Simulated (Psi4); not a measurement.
# C2H4Si (ethynylsilane): wB97X/6-311+G(d,p)

What is the vertical singlet–triplet gap of C2H4Si (ethynylsilane) at wB97X/6-311+G**? 

Program for the calculation: Psi4 1.11.

4 further runs of the same task are left out: 2 that didn't finish, 2 set aside as unsound or not needed.

## Step 1: The molecule

C2H4Si has 7 atoms, charge 0, and is taken as a singlet. As SMILES, `C#C[SiH3]`. The shape is that of a PBE0-D4/def2-TZVP optimisation.

Bond lengths: C1–C2 1.206 Å, C2–Si3 1.823 Å, C1–H4 1.066 Å, Si3–H5 1.483 Å, Si3–H6 1.483 Å, Si3–H7 1.483 Å. Angles: C1–C2–Si3 180.0°, C2–C1–H4 180.0°, C2–Si3–H5 109.3°, C2–Si3–H6 109.3°, C2–Si3–H7 109.3°, H5–Si3–H6 109.6°, H5–Si3–H7 109.6°, H6–Si3–H7 109.6°.

## Step 2: The energy at wB97X/6-311+G(d,p)

File run_ase.py:

```python
import numpy as np
from ase.calculators.psi4 import Psi4
from ase import Atoms

mol = Atoms(['C', 'C', 'Si', 'H', 'H', 'H', 'H'], positions=[
    [-0.580700, -1.871400, 0.172200],
    [-0.218500, -0.726500, 0.062400],
    [0.329800, 1.004300, -0.103800],
    [-0.901000, -2.883500, 0.269300],
    [-0.094500, 1.528300, -1.425000],
    [-0.281700, 1.818100, 0.974900],
    [1.807900, 1.062900, 0.004400],
])
calc = Psi4(atoms=mol, method='wb97x', basis='6-311+G**', memory='1600MB', num_threads=1, charge=0, multiplicity=1, label='calc')
calc.psi4.set_options({'puream': True, 'e_convergence': 1e-09, 'd_convergence': 1e-08, 'scf_type': 'pk', 'dft_radial_points': 99, 'dft_spherical_points': 590})
mol.calc = calc

print(f'energy: {mol.get_potential_energy():.6f} eV')
```

On the command line:

```
$ python run_ase.py
```

calc.dat:

```text
[...]
  Running in c1 symmetry.
[...]
  Nuclear repulsion =   83.047890735857266
[...]
  Multiplicity = 1
[...]
  Nalpha       = 15
  Nbeta        = 15
[...]
    Number of basis functions: 98
[...]
   @RKS iter   1:  -367.90843507571896   -8.43429e-01   5.24365e-03 ADIIS/DIIS
[...]
   @RKS iter  10:  -368.03339925165614   -1.98952e-11   7.60120e-09 DIIS
[...]
    Orbital Energies [Eh]
    ---------------------
    Doubly Occupied:
       1A    -66.117842     2A    -10.269283     3A    -10.254112
       4A     -5.389648     5A     -3.746071     6A     -3.744748
       7A     -3.744748     8A     -0.886094     9A     -0.710924
      10A     -0.645649    11A     -0.512509    12A     -0.470948
      13A     -0.470932    14A     -0.394224    15A     -0.394221
[...]
  @RKS Final Energy:  -368.03339925165614
   => Energetics <=
    Nuclear Repulsion Energy =             83.0478907358572656
    One-Electron Energy =                -670.4101102339677709
    Two-Electron Energy =                 243.4722902362098012
    DFT Exchange-Correlation Energy =     -24.1434699897553600
    Empirical Dispersion Energy =           0.0000000000000000
    VV10 Nonlocal Energy =                  0.0000000000000000
    Total Energy =                       -368.0333992516561352
[...]
 Multipole Moments:
 ------------------------------------------------------------------------------------
     Multipole            Electronic (a.u.)      Nuclear  (a.u.)        Total (a.u.)
 ------------------------------------------------------------------------------------
 L = 1.  Multiply by 2.5417464519 to convert [e a0] to [Debye]
 Dipole X            :         -0.5341659            0.4931733           -0.0409926
 Dipole Y            :         -1.6861506            1.5559807           -0.1301699
 Dipole Z            :          0.1622203           -0.1496803            0.0125400
 Magnitude           :                                                    0.1370469
[...]
```

The script printed:

```text
energy: -10014.698897 eV
```

It took 21 s on 1 thread of Intel Xeon Platinum 8375C at 2.90GHz (Ice Lake), shared host; peak memory 0.94 GiB.

## Step 3: The triplet: energy and forces at U-wB97X/6-311+G(d,p)

File calc.py:

```python
import psi4

psi4.set_memory(1600000000)
psi4.set_num_threads(1)
psi4.set_output_file('run.log', False)

geom = psi4.geometry("""
0 3
C     -1.09736396    -3.53643347     0.32541084
C     -0.41290516    -1.37288603     0.11791891
Si     0.62323168     1.89785195    -0.19615357
H     -1.70264324    -5.44902528     0.50890325
H     -0.17857912     2.88806844    -2.69285973
H     -0.53233585     3.43571107     1.84229400
H      3.41643586     2.00858990     0.00831479
units au
symmetry c1
""")

psi4.set_options({
    'basis': '6-311+G**',
    'reference': 'uks',
    'puream': True,
    'e_convergence': 1e-09,
    'd_convergence': 1e-08,
    'scf_type': 'pk',
    'dft_radial_points': 99,
    'dft_spherical_points': 590,
    'maxiter': 100,
})

e_tot, wfn = psi4.gradient("wb97x", return_wfn=True)
psi4.oeprop(wfn, "DIPOLE", "MAYER_INDICES", "LOWDIN_CHARGES")
print('gradient / Eh bohr^-1')
print(e_tot.np.round(6))
print(f'energy = {wfn.energy():.10f} Eh')
for k, v in sorted(psi4.core.scalar_variables().items()):
    print(f'{k:45s} {v:18.10f}')
```

On the command line:

```
$ python calc.py
```

run.log:

```text
[...]
  Running in c1 symmetry.
[...]
  Nuclear repulsion =   83.047890723121355
[...]
  Multiplicity = 3
[...]
  Nalpha       = 16
  Nbeta        = 14
[...]
    Number of basis functions: 98
[...]
   @UKS iter   1:  -367.45904868092902   -3.94039e-01   7.29082e-03 DIIS/ADIIS
[...]
   @UKS iter  53:  -367.83636395152729   -1.13687e-12   2.10012e-09 DIIS
[...]
   @S^2 Observed:                2.006739588E+00
[...]
    Orbital Energies [Eh]
    ---------------------
    Alpha Occupied:
       1A    -66.111808     2A    -10.290166     3A    -10.284512
       4A     -5.382395     5A     -3.738899     6A     -3.737833
       7A     -3.737300     8A     -0.949061     9A     -0.723196
      10A     -0.661107    11A     -0.526288    12A     -0.509344
      13A     -0.476083    14A     -0.448775    15A     -0.423768
      16A     -0.198315
    Alpha Virtual:
      17A      0.054101    18A      0.060533    19A      0.073628
      20A      0.081109    21A      0.087961    22A      0.090986
      23A      0.130410    24A      0.137413    25A      0.148517
[...]
  @UKS Final Energy:  -367.83636395152729
   => Energetics <=
    Nuclear Repulsion Energy =             83.0478907231213554
    One-Electron Energy =                -669.9807160339429402
    Two-Electron Energy =                 243.2603197012793430
    DFT Exchange-Correlation Energy =     -24.1638583419850832
    Empirical Dispersion Energy =           0.0000000000000000
    VV10 Nonlocal Energy =                  0.0000000000000000
    Total Energy =                       -367.8363639515273462
[...]
  -Total Gradient:
     Atom            X                  Y                   Z
    ------   -----------------  -----------------  -----------------
       1        0.066242241587     0.211758189508    -0.019311941810
       2       -0.066687285646    -0.219439128355     0.017365395461
       3        0.006024245732     0.014439366184    -0.003312879480
       4       -0.000499545656    -0.001594618967     0.000150944364
       5       -0.002154458158    -0.003262690564     0.002933707536
       6        0.000286017468     0.001106071890     0.000006584040
       7       -0.003197392988    -0.002973379518     0.002161358514
[...]
 Multipole Moments:
 ------------------------------------------------------------------------------------
     Multipole            Electronic (a.u.)      Nuclear  (a.u.)        Total (a.u.)
 ------------------------------------------------------------------------------------
 L = 1.  Multiply by 2.5417464519 to convert [e a0] to [Debye]
 Dipole X            :         -0.5824017            0.4931733           -0.0892284
 Dipole Y            :         -1.8221405            1.5559807           -0.2661598
 Dipole Z            :          0.1821523           -0.1496803            0.0324720
 Magnitude           :                                                    0.2825901
[...]
```

Standard output:

```text
gradient / Eh bohr^-1
[[ 6.62420e-02  2.11758e-01 -1.93120e-02]
 [-6.66870e-02 -2.19439e-01  1.73650e-02]
 [ 6.02400e-03  1.44390e-02 -3.31300e-03]
 [-5.00000e-04 -1.59500e-03  1.51000e-04]
 [-2.15400e-03 -3.26300e-03  2.93400e-03]
 [ 2.86000e-04  1.10600e-03  7.00000e-06]
 [-3.19700e-03 -2.97300e-03  2.16100e-03]]
energy = -367.8363639515 Eh
CURRENT ENERGY                                   -367.8363639515
CURRENT REFERENCE ENERGY                         -367.8363639515
DD SOLVATION ENERGY                                 0.0000000000
DFT FUNCTIONAL TOTAL ENERGY                      -367.8363639515
DFT TOTAL ENERGY                                 -367.8363639515
DFT VV10 ENERGY                                     0.0000000000
DFT XC ENERGY                                     -24.1638583420
GRID ELECTRONS ALPHA                               15.9999999774
GRID ELECTRONS BETA                                13.9999999918
GRID ELECTRONS TOTAL                               29.9999999692
NUCLEAR REPULSION ENERGY                           83.0478907231
ONE-ELECTRON ENERGY                              -669.9807160339
PCM POLARIZATION ENERGY                             0.0000000000
PE ENERGY                                           0.0000000000
SCF ITERATION ENERGY                             -367.8363639515
SCF ITERATIONS                                     53.0000000000
SCF TOTAL ENERGY                                 -367.8363639515
TWO-ELECTRON ENERGY                               243.2603197013
XC GRID RADIAL POINTS                              99.0000000000
XC GRID SPHERICAL POINTS                          590.0000000000
XC GRID TOTAL POINTS                           393733.0000000000
```

Run time: 2.1 min. Hardware: 1 thread of Intel Xeon Platinum 8375C at 2.90GHz (Ice Lake), shared host; peak memory 0.94 GiB.

## Step 4: Results

Level: wB97X/6-311+G**.

```
                                        quantity          value
                           singlet: total energy  -368.03340 Eh
                          singlet: dipole moment         0.35 D
                            singlet: HOMO energy      -10.73 eV
                            singlet: LUMO energy        1.56 eV
                          singlet: HOMO–LUMO gap       12.29 eV
                           triplet: total energy  -367.83636 Eh
                          triplet: dipole moment         0.72 D
     triplet: HOMO energy (highest over α and β)       -5.40 eV
      triplet: LUMO energy (lowest over α and β)       -2.99 eV
                                   triplet: ⟨S²⟩          2.007
               triplet: largest force on an atom    11.827 eV/Å
vertical energy of the triplet above the singlet       5.362 eV
```

At this shape the triplet lies 5.36 eV (124 kcal/mol) above the singlet.
